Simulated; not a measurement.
Steps of a relaxation of C4H6F2, SMILES `F[C@@H]1CC[C@@H]1F` with RKS PBE-D4/def2-SVP.

```sh
$ dft run in.yaml --threads 4 --pin off --events-out ev --progress --plain --max-ram 10444MiB
```

```yaml
crystal:
  periodic: [false, false, false]
  atoms:
    - {symbol: F, position_ang: [-2.196200, -0.207600, 0.619500]}
    - {symbol: C, position_ang: [-1.040000, -0.360700, -0.072200]}
    - {symbol: C, position_ang: [0.247300, -0.800100, 0.701600]}
    - {symbol: C, position_ang: [1.058900, 0.175000, -0.214800]}
    - {symbol: C, position_ang: [-0.244100, 0.961500, -0.460700]}
    - {symbol: F, position_ang: [-0.449100, 2.003900, 0.388500]}
    - {symbol: H, position_ang: [-1.180400, -1.021600, -0.958400]}
    - {symbol: H, position_ang: [0.469200, -1.824600, 0.666400]}
    - {symbol: H, position_ang: [0.212900, -0.454800, 1.729100]}
    - {symbol: H, position_ang: [1.888900, 0.660100, 0.226400]}
    - {symbol: H, position_ang: [1.453900, -0.324700, -1.174100]}
    - {symbol: H, position_ang: [-0.403500, 1.248300, -1.511900]}
basis:
  gaussian: {orbitals: def2-SVP}
hamiltonian: {xc: pbe, dispersion: d4}
relax: {f_tol: 0.03, max_steps: 200}
```

Positions (Å) and forces (eV/Å) along the path, 7 of 7 steps:

```xyz
12
step=1 energy=-9660.4693 eV
F    -2.196   -0.208    0.620   -0.393   -0.048    0.144
C    -1.040   -0.361   -0.072    1.588    0.715    0.515
C     0.247   -0.800    0.702   -0.701    1.529   -1.110
C     1.059    0.175   -0.215   -1.104   -1.694   -1.028
C    -0.244    0.962   -0.461   -0.244   -1.242   -1.047
F    -0.449    2.004    0.389   -0.079    0.150    0.307
H    -1.180   -1.022   -0.958   -0.176    0.192   -0.042
H     0.469   -1.825    0.666    0.580   -2.174    0.051
H     0.213   -0.455    1.729   -0.029    0.350    0.698
H     1.889    0.660    0.226    1.269    1.092    0.817
H     1.454   -0.325   -1.174   -0.595    0.479    0.940
H    -0.404    1.248   -1.512   -0.114    0.649   -0.244
12
step=2 energy=-9660.7002 eV
F    -2.172   -0.183    0.652   -0.195    0.034    0.111
C    -1.020   -0.349   -0.056    0.639    0.162   -0.282
C     0.253   -0.832    0.695   -0.414    0.874   -0.420
C     1.047    0.164   -0.202    0.011   -0.631   -0.564
C    -0.249    0.946   -0.513   -0.047   -0.955    0.051
F    -0.459    1.979    0.354   -0.053    0.409    0.274
H    -1.213   -0.977   -0.957   -0.088   -0.060    0.077
H     0.495   -1.895    0.663    0.133   -0.502    0.002
H     0.224   -0.473    1.735   -0.027    0.031    0.211
H     1.873    0.713    0.262    0.213    0.336    0.192
H     1.442   -0.322   -1.133   -0.110    0.138    0.308
H    -0.403    1.284   -1.561   -0.062    0.165    0.039
12
step=3 energy=-9660.7375 eV
F    -2.170   -0.179    0.644   -0.102    0.013    0.047
C    -1.016   -0.354   -0.068    0.307    0.107   -0.131
C     0.247   -0.822    0.688   -0.073    0.075   -0.039
C     1.056    0.151   -0.216    0.059    0.025    0.040
C    -0.246    0.930   -0.513   -0.044   -0.370   -0.160
F    -0.444    1.960    0.378   -0.008    0.140    0.158
H    -1.222   -0.993   -0.958   -0.023    0.002    0.052
H     0.496   -1.903    0.677   -0.015    0.071    0.036
H     0.209   -0.449    1.731    0.002   -0.043   -0.028
H     1.873    0.739    0.253   -0.118   -0.030   -0.031
H     1.449   -0.334   -1.130    0.036   -0.029   -0.029
H    -0.413    1.310   -1.547   -0.021    0.039    0.085
12
step=4 energy=-9660.7437 eV
F    -2.169   -0.176    0.637   -0.030   -0.002   -0.006
C    -1.011   -0.354   -0.074    0.038    0.034   -0.007
C     0.246   -0.818    0.686    0.006   -0.062    0.039
C     1.058    0.145   -0.224    0.042    0.097    0.063
C    -0.246    0.923   -0.516   -0.015   -0.082   -0.094
F    -0.435    1.946    0.396    0.013    0.010    0.044
H    -1.221   -0.999   -0.958    0.000   -0.001    0.011
H     0.494   -1.900    0.690   -0.025    0.086    0.007
H     0.204   -0.439    1.726    0.009   -0.014   -0.034
H     1.864    0.745    0.248   -0.067   -0.044   -0.034
H     1.456   -0.344   -1.133    0.031   -0.030   -0.041
H    -0.422    1.325   -1.539   -0.003    0.008    0.052
12
step=5 energy=-9660.7446 eV
F    -2.179   -0.183    0.625    0.037    0.010    0.007
C    -1.012   -0.355   -0.075    0.050    0.018   -0.075
C     0.246   -0.814    0.686   -0.022   -0.044    0.062
C     1.060    0.144   -0.228   -0.017    0.035    0.024
C    -0.246    0.921   -0.515   -0.008   -0.075   -0.028
F    -0.429    1.934    0.409   -0.002    0.061    0.046
H    -1.215   -1.001   -0.960    0.015   -0.002    0.005
H     0.492   -1.894    0.702   -0.012    0.045    0.003
H     0.205   -0.424    1.723    0.011   -0.015   -0.011
H     1.868    0.741    0.241   -0.060   -0.018   -0.028
H     1.456   -0.349   -1.137    0.010   -0.024   -0.024
H    -0.427    1.335   -1.531   -0.002    0.009    0.019
12
step=6 energy=-9660.7454 eV
F    -2.179   -0.189    0.613   -0.036    0.012    0.016
C    -1.008   -0.355   -0.080    0.010   -0.011    0.015
C     0.244   -0.811    0.692    0.015    0.019   -0.007
C     1.056    0.142   -0.232    0.013   -0.027    0.008
C    -0.246    0.923   -0.513   -0.014   -0.019   -0.019
F    -0.425    1.929    0.423    0.004    0.002    0.002
H    -1.200   -1.005   -0.964    0.008    0.002   -0.014
H     0.490   -1.890    0.714   -0.002    0.004   -0.006
H     0.205   -0.416    1.726   -0.005    0.003   -0.014
H     1.866    0.739    0.227    0.007    0.007    0.007
H     1.444   -0.360   -1.141    0.000    0.008    0.000
H    -0.430    1.348   -1.524   -0.001   -0.001    0.012
12
step=7 energy=-9660.7455 eV
F    -2.181   -0.189    0.613   -0.002    0.003    0.003
C    -1.008   -0.355   -0.080   -0.005   -0.001    0.000
C     0.245   -0.811    0.692    0.002   -0.004    0.001
C     1.057    0.141   -0.232   -0.001   -0.002   -0.002
C    -0.247    0.921   -0.513    0.001    0.003    0.002
F    -0.423    1.928    0.423   -0.001   -0.002   -0.003
H    -1.200   -1.004   -0.965    0.003   -0.001   -0.004
H     0.490   -1.890    0.713    0.000    0.000    0.002
H     0.204   -0.414    1.725    0.001    0.001    0.001
H     1.866    0.739    0.227    0.000    0.002    0.001
H     1.446   -0.360   -1.141    0.002   -0.001   -0.002
H    -0.432    1.348   -1.523    0.000    0.001    0.002
```

Hardware: 4 threads of an AMD EPYC 9R45 on a shared host. Wall time 4.5 s, peak host memory 0.17 GiB.
